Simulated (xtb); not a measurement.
**GFN1-xTB run of C4H6O2 (SMILES CC(=O)C(C)=O)**

Aim: the vertical singlet–triplet gap of C4H6O2 at GFN1-xTB, from 2 runs. 

The results are computed with xtb 6.7.1 later snapshot.

12 further runs of the same task are left out: 12 set aside as unsound or not needed.

### 1 The molecule

C4H6O2: 12 atoms, total charge 0, spin state singlet. SMILES: `CC(=O)C(C)=O`. The coordinates come from a PBE0-D4/def2-TZVP relaxation. This is one conformer, not always the lowest.

Bond lengths: C1–C2 1.494 Å, C2–O3 1.205 Å, C2–C4 1.543 Å, C4–C5 1.494 Å, C4–O6 1.205 Å, C1–H7 1.088 Å, C1–H8 1.093 Å, C1–H9 1.093 Å, C5–H10 1.093 Å, C5–H11 1.088 Å, C5–H12 1.093 Å. Some angles: C1–C2–O3 124.4°, C1–C2–C4 116.3°, O3–C2–C4 119.3°, C2–C4–C5 116.3°, C2–C4–O6 119.3°, C5–C4–O6 124.4°, C2–C1–H7 109.8°, C2–C1–H8 109.9°, C2–C1–H9 109.9°, C4–C5–H10 109.9°.

### 2 Energy and gradient at GFN1-xTB

Input file xcontrol:

```
$chrg 0
$spin 0
$end
```

Input file struc.xyz:

```xyz
12

C     -0.688340    -0.892650     1.604850
C      0.237920    -0.552130     0.483780
O      1.305870    -1.077900     0.298790
C     -0.237600     0.552640    -0.483350
C      0.688160     0.892370    -1.605080
O     -1.305030     1.079210    -0.297700
H     -0.252440    -1.678910     2.217350
H     -1.655630    -1.207040     1.205320
H     -0.887480    -0.001920     2.205750
H      1.655960     1.206070    -1.206270
H      0.252400     1.678870    -2.217390
H      0.886210     0.001410    -2.206020
```

Launch:

```console
xtb struc.xyz --json --gfn 1 --grad -I xcontrol -P 1 > struc.out
```

The program printed:

```text
* xtb version 6.7.1
[...]
          :  # basis functions                  36          :
[...]
          :  # electrons                        34          :
[...]
          :  Hamiltonian                  GFN1-xTB          :
[...]
          :  net charge                          0          :
          :  unpaired electrons                  0          :
[...]
   *** convergence criteria satisfied after 9 iterations ***
[...]
         ::                     SUMMARY                     ::
         :::::::::::::::::::::::::::::::::::::::::::::::::::::
         :: total energy             -21.066042070325 Eh    ::
         :: gradient norm              0.016450518902 Eh/a0 ::
         :: HOMO-LUMO gap              2.435651125050 eV    ::
         ::.................................................::
         :: SCC energy               -21.285819234463 Eh    ::
         :: -> electrostatic           0.092085576216 Eh    ::
         :: repulsion energy           0.223584591821 Eh    ::
         :: dispersion energy         -0.003807427683 Eh    ::
         :: halogen bond corr.         0.000000000000 Eh    ::
         :: add. restraining           0.000000000000 Eh    ::
         :: total charge              -0.000000000000 e     ::
         :::::::::::::::::::::::::::::::::::::::::::::::::::::
[...]
        17        2.0000           -0.4412121             -12.0060 (HOMO)
        18                         -0.3517036              -9.5703 (LUMO)
[...]
     #   Z sym  total        # sym  WBO       # sym  WBO       # sym  WBO
 ---------------------------------------------------------------------------
     1   6      3.994 --     2      1.018     7      0.982     8      0.955
                             9      0.955
     2   6      3.834 --     3      1.820     1      1.018     4      0.897
     3   8      2.019 --     2      1.820
     4   6      3.834 --     6      1.820     5      1.018     2      0.897
     5   6      3.994 --     4      1.018    11      0.982    10      0.955
                            12      0.955
     6   8      2.019 --     4      1.820
     7   1      1.002 --     1      0.982
     8   1      1.000 --     1      0.955
     9   1      1.000 --     1      0.955
    10   1      1.000 --     5      0.955
    11   1      1.002 --     5      0.982
[...]
          | TOTAL ENERGY              -21.066042070325 Eh   |
          | GRADIENT NORM               0.016450518902 Eh/α |
          | HOMO-LUMO GAP               2.435651125050 eV   |
           -------------------------------------------------
[...]
```

Standard error:

```text
normal termination of xtb
```

Run time: 0.034 s. Hardware: 1 thread of Arm Neoverse N1, shared host.

### 3 The triplet at the same level

Input file geom.xyz:

```xyz
12

C     -0.68834    -0.89265     1.60485
C      0.23792    -0.55213     0.48378
O      1.30587    -1.07790     0.29879
C     -0.23760     0.55264    -0.48335
C      0.68816     0.89237    -1.60508
O     -1.30503     1.07921    -0.29770
H     -0.25244    -1.67891     2.21735
H     -1.65563    -1.20704     1.20532
H     -0.88748    -0.00192     2.20575
H      1.65596     1.20607    -1.20627
H      0.25240     1.67887    -2.21739
H      0.88621     0.00141    -2.20602
```

Launch:

```console
xtb geom.xyz --grad --chrg 0 --uhf 2 --gfn1 --json --parallel 1 > run.log
```

The program printed:

```text
* xtb version 6.7.1
[...]
[WARNING] Please study the warnings concerning your input carefully
-1- prog_main_parseArguments: The use of '--gfn1' is discouraged, please use '--gfn 1' next time
########################################################################
[...]
          :  # basis functions                  36          :
[...]
          :  # electrons                        34          :
[...]
          :  Hamiltonian                  GFN1-xTB          :
[...]
          :  net charge                          0          :
          :  unpaired electrons                  2          :
[...]
   *** convergence criteria satisfied after 10 iterations ***
[...]
         ::                     SUMMARY                     ::
         :::::::::::::::::::::::::::::::::::::::::::::::::::::
         :: total energy             -20.974049898517 Eh    ::
         :: gradient norm              0.084533322553 Eh/a0 ::
         :: HOMO-LUMO gap              2.935002617892 eV    ::
         ::.................................................::
         :: SCC energy               -21.193827062654 Eh    ::
         :: -> electrostatic           0.083448640560 Eh    ::
         :: repulsion energy           0.223584591821 Eh    ::
         :: dispersion energy         -0.003807427683 Eh    ::
         :: halogen bond corr.         0.000000000000 Eh    ::
         :: add. restraining           0.000000000000 Eh    ::
         :: total charge               0.000000000000 e     ::
         :::::::::::::::::::::::::::::::::::::::::::::::::::::
[...]
        18        1.0000           -0.3427163              -9.3258 (HOMO)
        19                         -0.2348570              -6.3908 (LUMO)
[...]
     #   Z sym  total        # sym  WBO       # sym  WBO       # sym  WBO
 ---------------------------------------------------------------------------
     1   6      3.977 --     7      0.975     8      0.964     9      0.964
                             2      0.957
     2   6      3.803 --     3      1.677     4      0.984     1      0.957
                             6      0.128
     3   8      2.087 --     2      1.677     6      0.145     4      0.128
     4   6      3.803 --     6      1.677     2      0.984     5      0.957
                             3      0.128
     5   6      3.977 --    11      0.975    10      0.964    12      0.964
                             4      0.957
     6   8      2.087 --     4      1.677     3      0.145     2      0.128
     7   1      1.000 --     1      0.975
     8   1      1.003 --     1      0.964
     9   1      1.003 --     1      0.964
[...]
          | TOTAL ENERGY              -20.974049898517 Eh   |
          | GRADIENT NORM               0.084533322553 Eh/α |
          | HOMO-LUMO GAP               2.935002617892 eV   |
           -------------------------------------------------
[...]
```

Standard error:

```text
normal termination of xtb
```

It took 0.038 s on 1 thread of Arm Neoverse N1, shared host.

### 4 Summary of results

At GFN1-xTB:

| quantity | value |
| --- | --- |
| singlet: total energy | -21.06604 Eh |
| singlet: dipole moment | 0.00 D |
| singlet: HOMO energy | -12.01 eV |
| singlet: LUMO energy | -9.57 eV |
| singlet: HOMO–LUMO gap | 2.44 eV |
| singlet: dispersion energy | -10.00 kJ/mol |
| singlet: largest force on an atom | 0.500 eV/Å |
| triplet: total energy | -20.97405 Eh |
| triplet: dipole moment | 0.00 D |
| triplet: HOMO energy (partly filled) | -9.33 eV |
| triplet: LUMO energy | -6.39 eV |
| triplet: dispersion energy | -10.00 kJ/mol |
| triplet: largest force on an atom | 2.177 eV/Å |
| vertical energy of the triplet above the singlet | 2.503 eV |

**Reading.** The method runs without spin polarisation, so open shells lack the exchange term that lowers high spin: such gaps come out too high and can have the wrong sign. The largest force (singlet) is 0.50 eV/Å: the shape isn't a stationary point for this species at this level. At this shape the triplet lies 2.50 eV (58 kcal/mol) above the singlet. Mulliken charges (singlet) run from -0.47 on O3 to +0.38 on C2.
